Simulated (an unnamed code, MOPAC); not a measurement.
System: C3H7O, charge 1, multiplicity 1. SMILES: CC(C)=[OH+]

Atoms: O1, C2, C3, C4, H5, H6, H7, H8, H9, H10, H11. Bonds: O1-C2, O1-H11, C2-C3, C2-C4, C3-H5, C3-H7, C3-H8, C4-H6, C4-H9, C4-H10.

Bond lengths (Å) and angles (degrees) optimised at AM1 with MOPAC; MNDO with MOPAC; HF/6-31G* with the unnamed code; MP2/6-31G* with the unnamed code, each started from the B3LYP-D3(BJ)/def2-TZVP structure (unnamed code) of the last column. A row stands for all coordinates that are equal there; 11 of 25 kinds are shown. 6-31G* holds six Cartesian d functions. No wavenumbers were computed at MNDO, MP2/6-31G*, so these may be saddle points.

```csv
coordinate,AM1,MNDO,HF/6-31G*,MP2/6-31G*,B3LYP-D3(BJ)/def2-TZVP
O1-C2,1.312,1.292,1.256,1.281,1.276
O1-H11,0.987,0.960,0.959,0.988,0.977
C2-C3,1.467,1.516,1.483,1.475,1.469
C2-C4,1.472,1.520,1.480,1.471,1.465
C3-H5,1.121,1.109,1.082,1.092,1.089
C3-H7,1.123 to 1.125,1.110,1.083,1.093,1.091
C3-H8,1.130,1.114,1.089,1.100,1.099
C4-H6,1.123,1.109,1.080,1.090,1.087
O1-C2-C3,122.4,122.7,121.6,121.9,121.5
O1-C2-C4,115.1,115.7,116.1,115.5,115.9
C3-C2-C4,122.5,121.6,122.3,122.7,122.6
```

A range marks coordinates that this level makes unequal.

Mean signed difference of all 10 bond lengths from B3LYP-D3(BJ)/def2-TZVP: AM1 0.024 Å, MNDO 0.021 Å, HF/6-31G* -0.006 Å, MP2/6-31G* 0.004 Å.
